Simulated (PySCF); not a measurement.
# C5H7F: core binding energies at several levels of theory

Aim: compute the core binding energies of C5H7F (`C=CCC(=C)F`) at several levels, and see how far they spread and what each costs.

Computed with PySCF 2.14.0, with density-fitted response routines of our own, on a single molecule in the gas phase. Atoms count from 0, in the outputs and in this text.

## Step 1: Starting geometry

13 atoms, charge 0, multiplicity 1; geometry from: GFN2-xTB. The atoms were then displaced at random by about 0.01 Å, so the start is not that level's minimum.

Bonds of the start (Å): C0–C1 1.29, C1–C2 1.49, C2–C3 1.55, C3–C4 1.29, C3–F5 1.34, C0–H6 1.07, C0–H7 1.11, C1–H8 1.10, C2–H9 1.11, C2–H10 1.08, C4–H11 1.08, C4–H12 1.10.

## Step 2: Geometry optimisation at PBE0-D3(BJ)/def2-SVP

Job settings and geometry (Å):

```
{"job": {"xc": "PBE0", "basis": "def2-SVP", "d3": "d3bj", "grid": 1, "shake": 0.01, "kind": "geom"}, "charge": 0, "multiplicity": 1}
C     -1.728670     1.131830    -0.372270
C     -0.820890     0.633390     0.394740
C     -0.389230    -0.790390     0.328340
C      1.117370    -0.925500     0.000560
C      1.906640    -0.025030    -0.485270
F      1.539240    -2.178620     0.236790
H     -2.246610     0.570600    -1.126120
H     -2.034990     2.192690    -0.297530
H     -0.320910     1.249380     1.162670
H     -0.536830    -1.270000     1.318580
H     -0.963040    -1.343370    -0.395980
H      2.944610    -0.250230    -0.671840
H      1.539140     0.988340    -0.686750
```

Launch:

```
> OMP_NUM_THREADS=1 python probes_run.py task.json out
```

One launch serves the whole session: the jobs run in the order shown.

The program printed:

```text
step   0  E = -293.98678818  max force = 0.057374
step   1  E = -293.99330900  max force = 0.007681
step   2  E = -293.99349827  max force = 0.004668
step   3  E = -293.99373840  max force = 0.002836
step   4  E = -293.99382875  max force = 0.001319
step   5  E = -293.99388830  max force = 0.001109
step   6  E = -293.99394275  max force = 0.000687
step   7  E = -293.99396445  max force = 0.000657
step   8  E = -293.99397062  max force = 0.000214
optimisation converged
```

Wall time 29 s (1 thread of Intel Xeon 6975P-C, shared host); peak memory 0.52 GiB.

Relaxation path:

```
step  energy from step 0 (eV)  largest force component (eV/Å)
   0                   0.0000                          2.9503
   1                  -0.1774                          0.3950
   2                  -0.1826                          0.2400
   3                  -0.1891                          0.1458
   4                  -0.1916                          0.0678
   5                  -0.1932                          0.0570
   6                  -0.1947                          0.0353
   7                  -0.1953                          0.0338
   8                  -0.1954                          0.0110
```

Close pairs (by a distance rule), those that changed most:

| bond | before (Å) | after (Å) | change (Å) |
| --- | --- | --- | --- |
| C2–C3 | 1.548 | 1.495 | -0.052 |
| C0–C1 | 1.289 | 1.333 | +0.044 |
| C3–C4 | 1.292 | 1.329 | +0.037 |
| C2–H10 | 1.077 | 1.104 | +0.027 |
| C0–H6 | 1.073 | 1.095 | +0.022 |
| C0–H7 | 1.107 | 1.093 | -0.013 |
| C4–H11 | 1.078 | 1.091 | +0.012 |
| C1–H8 | 1.104 | 1.097 | -0.007 |

The next job starts from the end point, and lists it.

| at the end point | value |
| --- | --- |
| point group (found at 0.08 Å tolerance) | C1 |
| rotational constants (GHz, main isotopes) | 8.302, 2.023, 1.726 |
| dipole moment (D) | 1.35 |

## Step 3: Core holes by ΔSCF: SCAN, X2C

Job settings and geometry (Å):

```
{"job": {"kind": "xps"}, "charge": 0, "multiplicity": 1}
C     -1.773583     1.113042    -0.525361
C     -0.861839     0.632618     0.319466
C     -0.363166    -0.776215     0.333564
C      1.106815    -0.915572     0.096458
C      1.961001     0.002325    -0.345108
F      1.534922    -2.153343     0.378896
H     -2.225086     0.482046    -1.297810
H     -2.105205     2.153586    -0.475192
H     -0.428477     1.298446     1.075959
H     -0.570966    -1.240562     1.315214
H     -0.901378    -1.391048    -0.408785
H      3.015906    -0.241369    -0.476624
H      1.605825     1.003036    -0.589334
```

With the program's defaults for keys left out, this is: delta-SCF UKS SCAN, pcX-2 on the ionised atom, pcseg-1 elsewhere, spin-free X2C.

The program printed:

```text
ground state, core basis on atom 0 (C), 150 functions
  cycle   1  E = -294.45218033  |g| = 5.79e-01
  cycle   2  E = -294.37750874  |g| = 8.00e-01
  cycle   3  E = -294.52208508  |g| = 1.66e-01
  cycle   4  E = -294.52947339  |g| = 4.48e-02
  cycle   5  E = -294.52987962  |g| = 2.34e-02
  cycle   6  E = -294.52999645  |g| = 4.83e-03
  cycle   7  E = -294.52999961  |g| = 2.17e-03
  cycle   8  E = -294.53000120  |g| = 1.08e-03
  cycle   9  E = -294.53000265  |g| = 3.59e-04
  E(ground) = -294.53618649 Eh
hole in C 1s of atom 0
  cycle   1  E = -283.27930698  |g| = 1.50e+00
  cycle   2  E = -281.50292278  |g| = 2.07e+00
  cycle   3  E = -283.55507428  |g| = 7.27e-01
  cycle   4  E = -283.79560320  |g| = 3.48e-01
  cycle   5  E = -283.83782106  |g| = 1.87e-01
  cycle   6  E = -283.85350651  |g| = 4.91e-02
  cycle   7  E = -283.85451528  |g| = 2.22e-02
  cycle   8  E = -283.85472822  |g| = 1.03e-02
  cycle   9  E = -283.85479006  |g| = 5.22e-03
  cycle  10  E = -283.85480708  |g| = 3.07e-03
  cycle  11  E = -283.85481470  |g| = 1.00e-03
  cycle  12  E = -283.85481705  |g| = 6.13e-04
  cycle  13  E = -283.85481757  |g| = 2.20e-04
  E(ion) = -283.86056762 Eh   <S^2> = 0.7891   hole on atom = 1.000   binding energy = 290.498 eV
ground state, core basis on atom 1 (C), 150 functions
  cycle   1  E = -294.53017250  |g| = 6.23e-02
  cycle   2  E = -294.52943838  |g| = 6.01e-02
  cycle   3  E = -294.52998476  |g| = 3.92e-02
  cycle   4  E = -294.53039059  |g| = 6.82e-03
  cycle   5  E = -294.53040290  |g| = 1.41e-03
  cycle   6  E = -294.53040451  |g| = 4.32e-04
  E(ground) = -294.53691531 Eh
hole in C 1s of atom 1
  cycle   1  E = -283.26643333  |g| = 1.51e+00
  cycle   2  E = -281.18398090  |g| = 2.22e+00
  cycle   3  E = -283.50752659  |g| = 7.57e-01
  cycle   4  E = -283.76902630  |g| = 3.93e-01
  cycle   5  E = -283.82252643  |g| = 1.81e-01
  cycle   6  E = -283.83762572  |g| = 6.69e-02
  cycle   7  E = -283.83968915  |g| = 2.72e-02
  cycle   8  E = -283.84013045  |g| = 1.08e-02
  cycle   9  E = -283.84023736  |g| = 5.55e-03
  cycle  10  E = -283.84028180  |g| = 4.25e-03
  cycle  11  E = -283.84031538  |g| = 2.66e-03
  cycle  12  E = -283.84033359  |g| = 1.66e-03
  cycle  13  E = -283.84034287  |g| = 8.14e-04
  cycle  14  E = -283.84034390  |g| = 3.12e-04
  E(ion) = -283.84612763 Eh   <S^2> = 0.8170   hole on atom = 1.000   binding energy = 290.911 eV
ground state, core basis on atom 2 (C), 150 functions
  cycle   1  E = -294.52937764  |g| = 5.93e-02
  cycle   2  E = -294.52911908  |g| = 3.80e-02
  cycle   3  E = -294.52907535  |g| = 3.93e-02
  cycle   4  E = -294.52948247  |g| = 8.23e-03
  cycle   5  E = -294.52949980  |g| = 7.51e-04
  cycle   6  E = -294.52949980  |g| = 3.58e-04
  E(ground) = -294.53579946 Eh
hole in C 1s of atom 2
  cycle   1  E = -283.25899502  |g| = 1.51e+00
  cycle   2  E = -282.34967016  |g| = 1.97e+00
  cycle   3  E = -283.67986193  |g| = 5.34e-01
  cycle   4  E = -283.73410727  |g| = 4.03e-01
  cycle   5  E = -283.82079265  |g| = 7.28e-02
  cycle   6  E = -283.82248798  |g| = 3.91e-02
  cycle   7  E = -283.82300306  |g| = 1.22e-02
  cycle   8  E = -283.82306100  |g| = 5.99e-03
  cycle   9  E = -283.82308750  |g| = 3.21e-03
  cycle  10  E = -283.82309839  |g| = 2.00e-03
  cycle  11  E = -283.82311385  |g| = 1.54e-03
  cycle  12  E = -283.82313083  |g| = 1.26e-03
  cycle  13  E = -283.82314989  |g| = 8.13e-04
  cycle  14  E = -283.82315960  |g| = 4.51e-04
  E(ion) = -283.82858256 Eh   <S^2> = 0.7763   hole on atom = 1.000   binding energy = 291.358 eV
ground state, core basis on atom 3 (C), 150 functions
  cycle   1  E = -294.53565564  |g| = 5.89e-02
  cycle   2  E = -294.53561314  |g| = 2.38e-02
  cycle   3  E = -294.53558514  |g| = 2.76e-02
  cycle   4  E = -294.53573249  |g| = 5.52e-03
  cycle   5  E = -294.53573746  |g| = 9.50e-04
  cycle   6  E = -294.53574042  |g| = 4.01e-04
  E(ground) = -294.54188972 Eh
hole in C 1s of atom 3
  cycle   1  E = -283.20150279  |g| = 1.51e+00
  cycle   2  E = -279.68870417  |g| = 2.77e+00
  cycle   3  E = -282.90098219  |g| = 1.42e+00
  cycle   4  E = -283.67299658  |g| = 4.96e-01
  cycle   5  E = -283.75072144  |g| = 2.21e-01
  cycle   6  E = -283.76850147  |g| = 7.75e-02
  cycle   7  E = -283.77150929  |g| = 2.86e-02
  cycle   8  E = -283.77197787  |g| = 1.35e-02
  cycle   9  E = -283.77216054  |g| = 8.33e-03
  cycle  10  E = -283.77225178  |g| = 6.89e-03
  cycle  11  E = -283.77234692  |g| = 3.11e-03
  cycle  12  E = -283.77237466  |g| = 1.58e-03
  cycle  13  E = -283.77237819  |g| = 7.90e-04
  cycle  14  E = -283.77237865  |g| = 4.46e-04
  E(ion) = -283.77858697 Eh   <S^2> = 0.8457   hole on atom = 1.000   binding energy = 292.884 eV
ground state, core basis on atom 4 (C), 150 functions
  cycle   1  E = -294.53039006  |g| = 5.95e-02
  cycle   2  E = -294.52996930  |g| = 4.62e-02
  cycle   3  E = -294.53002892  |g| = 4.37e-02
  cycle   4  E = -294.53052198  |g| = 5.15e-03
  cycle   5  E = -294.53052932  |g| = 1.14e-03
  cycle   6  E = -294.53052915  |g| = 4.11e-04
  E(ground) = -294.53704730 Eh
hole in C 1s of atom 4
  cycle   1  E = -283.29331131  |g| = 1.51e+00
  cycle   2  E = -282.40311316  |g| = 1.90e+00
  cycle   3  E = -283.76997201  |g| = 4.60e-01
  cycle   4  E = -283.82287887  |g| = 3.41e-01
  cycle   5  E = -283.86238864  |g| = 1.05e-01
  cycle   6  E = -283.86656771  |g| = 3.38e-02
  cycle   7  E = -283.86709350  |g| = 1.23e-02
  cycle   8  E = -283.86715695  |g| = 7.67e-03
  cycle   9  E = -283.86719589  |g| = 2.50e-03
  cycle  10  E = -283.86720215  |g| = 2.03e-03
  cycle  11  E = -283.86720528  |g| = 4.62e-04
  E(ion) = -283.87334931 Eh   <S^2> = 0.7796   hole on atom = 1.000   binding energy = 290.174 eV
ground state, core basis on atom 5 (F), 150 functions
  cycle   1  E = -294.57437928  |g| = 1.15e-01
  cycle   2  E = -294.57419425  |g| = 4.74e-02
  cycle   3  E = -294.57398296  |g| = 6.04e-02
  cycle   4  E = -294.57449822  |g| = 7.21e-03
  cycle   5  E = -294.57451323  |g| = 1.88e-03
  cycle   6  E = -294.57451440  |g| = 3.82e-04
  E(ground) = -294.58276106 Eh
hole in F 1s of atom 5
  cycle   1  E = -268.20867076  |g| = 2.58e+00
  cycle   2  E = -266.37386749  |g| = 2.67e+00
  cycle   3  E = -266.73840987  |g| = 1.73e+00
  cycle   4  E = -268.94694464  |g| = 5.49e-01
  cycle   5  E = -269.01253969  |g| = 3.97e-01
  cycle   6  E = -269.09879708  |g| = 1.16e-01
  cycle   7  E = -269.10588529  |g| = 1.49e-02
  cycle   8  E = -269.10597509  |g| = 7.99e-03
  cycle   9  E = -269.10600256  |g| = 3.89e-03
  cycle  10  E = -269.10600933  |g| = 2.47e-03
  cycle  11  E = -269.10601480  |g| = 8.67e-04
  cycle  12  E = -269.10601668  |g| = 7.42e-04
  cycle  13  E = -269.10602092  |g| = 6.02e-04
  cycle  14  E = -269.10602719  |g| = 3.64e-04
  E(ion) = -269.11996461 Eh   <S^2> = 0.7585   hole on atom = 1.000   binding energy = 692.878 eV
```

It took 31 s on 1 thread of Intel Xeon 6975P-C, shared host; peak memory 0.55 GiB.

The holes in one table. −ε is the ground-state orbital energy:

| hole | stands for | environment | ΔSCF (eV) | −ε (eV) | ⟨S²⟩ |
| --- | --- | --- | --- | --- | --- |
| C1s on C0 | C0 | terminal =CH2 carbon | 290.50 | 273.8 | 0.789 |
| C1s on C1 | C1 | alkene CH | 290.91 | 274.1 | 0.817 |
| C1s on C2 | C2 | allylic sp3 CH2 | 291.36 | 274.3 | 0.776 |
| C1s on C3 | C3 | fully substituted alkene carbon | 292.88 | 276.1 | 0.846 |
| C1s on C4 | C4 | terminal =CH2 carbon | 290.17 | 273.4 | 0.780 |
| F1s on F5 | F5 | vinylic fluorine | 692.88 | 667.0 | 0.758 |

## Step 4: Core-electron binding energies: B3LYP, X2C

Same as in step 3 but for these lines:

```diff
@@ -1,2 +1,2 @@
-{"job": {"kind": "xps"}, "charge": 0, "multiplicity": 1}
+{"job": {"kind": "xps", "xc": "B3LYP"}, "charge": 0, "multiplicity": 1}
 C     -1.773583     1.113042    -0.525361
```

Method: delta-SCF UKS B3LYP, pcX-2 on the ionised atom, pcseg-1 elsewhere, spin-free X2C.

The program printed:

```text
ground state, core basis on atom 0 (C), 150 functions
  cycle   1  E = -294.60313583  |g| = 5.37e-01
  cycle   2  E = -294.54781617  |g| = 7.44e-01
  cycle   3  E = -294.66338212  |g| = 1.14e-01
  cycle   4  E = -294.66664349  |g| = 3.69e-02
  cycle   5  E = -294.66694218  |g| = 1.38e-02
  cycle   6  E = -294.66698223  |g| = 3.15e-03
  cycle   7  E = -294.66698272  |g| = 8.45e-04
  cycle   8  E = -294.66698391  |g| = 2.19e-04
  E(ground) = -294.66672234 Eh
hole in C 1s of atom 0
  cycle   1  E = -283.41964771  |g| = 1.51e+00
  cycle   2  E = -281.75472733  |g| = 2.05e+00
  cycle   3  E = -283.73534047  |g| = 6.65e-01
  cycle   4  E = -283.94827671  |g| = 2.78e-01
  cycle   5  E = -283.97685157  |g| = 1.39e-01
  cycle   6  E = -283.98543413  |g| = 3.29e-02
  cycle   7  E = -283.98591562  |g| = 1.37e-02
  cycle   8  E = -283.98600454  |g| = 5.55e-03
  cycle   9  E = -283.98602506  |g| = 1.84e-03
  cycle  10  E = -283.98602955  |g| = 1.44e-03
  cycle  11  E = -283.98603258  |g| = 4.72e-04
  E(ion) = -283.98577565 Eh   <S^2> = 0.7690   hole on atom = 1.000   binding energy = 290.643 eV
ground state, core basis on atom 1 (C), 150 functions
  cycle   1  E = -294.66704641  |g| = 4.33e-02
  cycle   2  E = -294.66692325  |g| = 2.76e-02
  cycle   3  E = -294.66696045  |g| = 2.44e-02
  cycle   4  E = -294.66711156  |g| = 3.04e-03
  cycle   5  E = -294.66711310  |g| = 3.19e-04
  E(ground) = -294.66712261 Eh
hole in C 1s of atom 1
  cycle   1  E = -283.40831746  |g| = 1.52e+00
  cycle   2  E = -281.61881340  |g| = 2.16e+00
  cycle   3  E = -283.72861433  |g| = 6.47e-01
  cycle   4  E = -283.92422551  |g| = 3.26e-01
  cycle   5  E = -283.96418850  |g| = 1.24e-01
  cycle   6  E = -283.97133160  |g| = 3.74e-02
  cycle   7  E = -283.97198868  |g| = 1.38e-02
  cycle   8  E = -283.97210061  |g| = 4.79e-03
  cycle   9  E = -283.97213219  |g| = 2.33e-03
  cycle  10  E = -283.97214782  |g| = 1.83e-03
  cycle  11  E = -283.97215436  |g| = 7.50e-04
  cycle  12  E = -283.97215513  |g| = 3.17e-04
  E(ion) = -283.97214944 Eh   <S^2> = 0.7762   hole on atom = 1.000   binding energy = 291.025 eV
ground state, core basis on atom 2 (C), 150 functions
  cycle   1  E = -294.66586029  |g| = 4.25e-02
  cycle   2  E = -294.66583730  |g| = 1.77e-02
  cycle   3  E = -294.66584679  |g| = 1.62e-02
  cycle   4  E = -294.66590431  |g| = 3.38e-03
  cycle   5  E = -294.66590821  |g| = 3.92e-04
  E(ground) = -294.66578739 Eh
hole in C 1s of atom 2
  cycle   1  E = -283.40092957  |g| = 1.52e+00
  cycle   2  E = -282.74272898  |g| = 1.83e+00
  cycle   3  E = -283.88113745  |g| = 4.00e-01
  cycle   4  E = -283.91460296  |g| = 2.88e-01
  cycle   5  E = -283.95564490  |g| = 3.81e-02
  cycle   6  E = -283.95620709  |g| = 1.62e-02
  cycle   7  E = -283.95630455  |g| = 4.19e-03
  cycle   8  E = -283.95631273  |g| = 1.54e-03
  cycle   9  E = -283.95631458  |g| = 7.54e-04
  cycle  10  E = -283.95631539  |g| = 5.04e-04
  cycle  11  E = -283.95631562  |g| = 1.35e-04
  E(ion) = -283.95626041 Eh   <S^2> = 0.7596   hole on atom = 1.000   binding energy = 291.421 eV
ground state, core basis on atom 3 (C), 150 functions
  cycle   1  E = -294.67185939  |g| = 4.81e-02
  cycle   2  E = -294.67170472  |g| = 3.82e-02
  cycle   3  E = -294.67192930  |g| = 1.93e-02
  cycle   4  E = -294.67200211  |g| = 4.96e-03
  cycle   5  E = -294.67200813  |g| = 8.13e-04
  cycle   6  E = -294.67200806  |g| = 1.54e-04
  E(ground) = -294.67154169 Eh
hole in C 1s of atom 3
  cycle   1  E = -283.34282780  |g| = 1.52e+00
  cycle   2  E = -280.14513978  |g| = 2.74e+00
  cycle   3  E = -283.49040242  |g| = 9.72e-01
  cycle   4  E = -283.83392826  |g| = 4.36e-01
  cycle   5  E = -283.89774427  |g| = 1.27e-01
  cycle   6  E = -283.90333839  |g| = 4.69e-02
  cycle   7  E = -283.90446084  |g| = 1.40e-02
  cycle   8  E = -283.90457337  |g| = 5.62e-03
  cycle   9  E = -283.90461131  |g| = 2.73e-03
  cycle  10  E = -283.90463155  |g| = 2.13e-03
  cycle  11  E = -283.90464284  |g| = 6.44e-04
  cycle  12  E = -283.90464432  |g| = 3.73e-04
  E(ion) = -283.90426564 Eh   <S^2> = 0.7821   hole on atom = 1.000   binding energy = 292.993 eV
ground state, core basis on atom 4 (C), 150 functions
  cycle   1  E = -294.66720292  |g| = 4.59e-02
  cycle   2  E = -294.66699993  |g| = 3.63e-02
  cycle   3  E = -294.66717951  |g| = 2.27e-02
  cycle   4  E = -294.66730587  |g| = 3.78e-03
  cycle   5  E = -294.66730811  |g| = 3.86e-04
  E(ground) = -294.66715808 Eh
hole in C 1s of atom 4
  cycle   1  E = -283.43200716  |g| = 1.51e+00
  cycle   2  E = -282.83906047  |g| = 1.78e+00
  cycle   3  E = -283.94405760  |g| = 3.64e-01
  cycle   4  E = -283.97853415  |g| = 2.38e-01
  cycle   5  E = -283.99670252  |g| = 5.03e-02
  cycle   6  E = -283.99762363  |g| = 1.55e-02
  cycle   7  E = -283.99775252  |g| = 4.62e-03
  cycle   8  E = -283.99776559  |g| = 2.82e-03
  cycle   9  E = -283.99777201  |g| = 1.06e-03
  cycle  10  E = -283.99777435  |g| = 6.02e-04
  cycle  11  E = -283.99777460  |g| = 2.08e-04
  E(ion) = -283.99762421 Eh   <S^2> = 0.7655   hole on atom = 1.000   binding energy = 290.333 eV
ground state, core basis on atom 5 (F), 150 functions
  cycle   1  E = -294.71650664  |g| = 8.15e-02
  cycle   2  E = -294.71628738  |g| = 4.55e-02
  cycle   3  E = -294.71629648  |g| = 4.31e-02
  cycle   4  E = -294.71663201  |g| = 4.01e-03
  cycle   5  E = -294.71663603  |g| = 9.66e-04
  cycle   6  E = -294.71663691  |g| = 1.66e-04
  E(ground) = -294.71650504 Eh
hole in F 1s of atom 5
  cycle   1  E = -268.36213760  |g| = 2.60e+00
  cycle   2  E = -267.42739803  |g| = 2.52e+00
  cycle   3  E = -268.85610720  |g| = 8.70e-01
  cycle   4  E = -269.16513483  |g| = 4.52e-01
  cycle   5  E = -269.25314523  |g| = 1.52e-01
  cycle   6  E = -269.26447122  |g| = 4.53e-02
  cycle   7  E = -269.26540601  |g| = 1.40e-02
  cycle   8  E = -269.26549933  |g| = 4.00e-03
  cycle   9  E = -269.26550797  |g| = 4.48e-04
  E(ion) = -269.26532649 Eh   <S^2> = 0.7548   hole on atom = 1.000   binding energy = 692.562 eV
```

Run time: 33 s. Hardware: 1 thread of Intel Xeon 6975P-C, shared host; peak memory 0.61 GiB.

Binding energies by hole, beside the orbital energy of the ground state; the difference holds orbital relaxation and, for a density functional, its self-interaction error:

```
     hole  stands for                      environment  ΔSCF (eV)  −ε (eV)   ⟨S²⟩
C1s on C0          C0             terminal =CH2 carbon     290.64    277.1  0.769
C1s on C1          C1                        alkene CH     291.03    277.5  0.776
C1s on C2          C2                  allylic sp3 CH2     291.42    277.6  0.760
C1s on C3          C3  fully substituted alkene carbon     292.99    279.4  0.782
C1s on C4          C4             terminal =CH2 carbon     290.33    276.8  0.765
F1s on F5          F5                 vinylic fluorine     692.56    672.4  0.755
```

(Continued in part 2 of 4.)
